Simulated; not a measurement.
Input file:

```yaml
crystal:
  periodic: [false, false, false]
  atoms:
    - {symbol: Ge, position_ang: [0.000000, 0.000000, 0.000000]}
    - {symbol: Ge, position_ang: [0.000000, 0.000000, 2.978000]}
basis:
  gaussian: {orbitals: cc-pVDZ}
total_charge: 1
magnetization: {spin_polarized: false, initial_magnetization: 1}
correlation: {method: sc_nevpt2, electrons: valence, active_space: {window: {electrons: 3, orbitals: 9}}}
accuracy: high
scf: {lower_state_search: light}
```

```sh
$ dft run in.yaml --threads 1 --pin off --events-out ev --progress --plain --max-ram 2393MiB
```

Output:

```
999 factors; integrals over basis functions are off by at most 4.4e-9 eV
mean field evaluation 1: about -112936.2468 eV, gradient 4.8e0 eV
mean field evaluation 2: about -112936.2862 eV, gradient 4.9e0 eV
mean field evaluation 4: about -112936.4271 eV, gradient 4.3e-1 eV
mean field evaluation 8: about -112936.4293 eV, gradient 6.9e-4 eV
mean field evaluation 16: about -112936.4293 eV, gradient 1.3e-6 eV
mean field evaluation 32: about -112936.5178 eV, gradient 4.9e-3 eV
mean field evaluation 64: about -112930.0290 eV, gradient 1.8e1 eV
mean field evaluation 96: about -112936.5034 eV, gradient 9.7e-1 eV
mean field evaluation 128: about -112936.3771 eV, gradient 4.2e-1 eV
mean field -112936.51778637 eV, -4150.3404775278 hartree, gradient 2.2e-8 eV, S^2 0.750000; 13 other end points of the search recorded, 0 dependent functions left out
reference -112936.42926737 eV, -4150.3372245146 hartree; 32, 31 occupied and 22, 23 virtual orbitals, 999 factors
state -112937.61073619 eV, -4150.3806426930 hartree
state -112937.61073619 eV, -4150.3806426930 hartree; corrected -112940.58061253 eV, -4150.4897836355 hartree
state -112937.60993259 eV, -4150.3806131611 hartree
state -112937.60993259 eV, -4150.3806131611 hartree; corrected -112940.65343736 eV, -4150.4924598985 hartree
state -112937.60993259 eV, -4150.3806131611 hartree; corrected -112940.65343736 eV, -4150.4924598985 hartree
WARN: the results are in doubt because another end's mean lies 0.001 eV lower, and its corrected mean 0.073 eV higher
Total energy: -112940.65343736 eV, -4150.4924598985 hartree
In doubt: another end's mean lies 0.001 eV lower, and its corrected mean 0.073 eV higher
```

Natural occupations: 1.8857 0.9499 0.0915 0.0508 0.0117 0.0043 0.0036 0.0013 0.0011.

Ran on 1 thread of Arm Neoverse V1, shared host: 83 s wall, 0.25 GiB peak host memory.
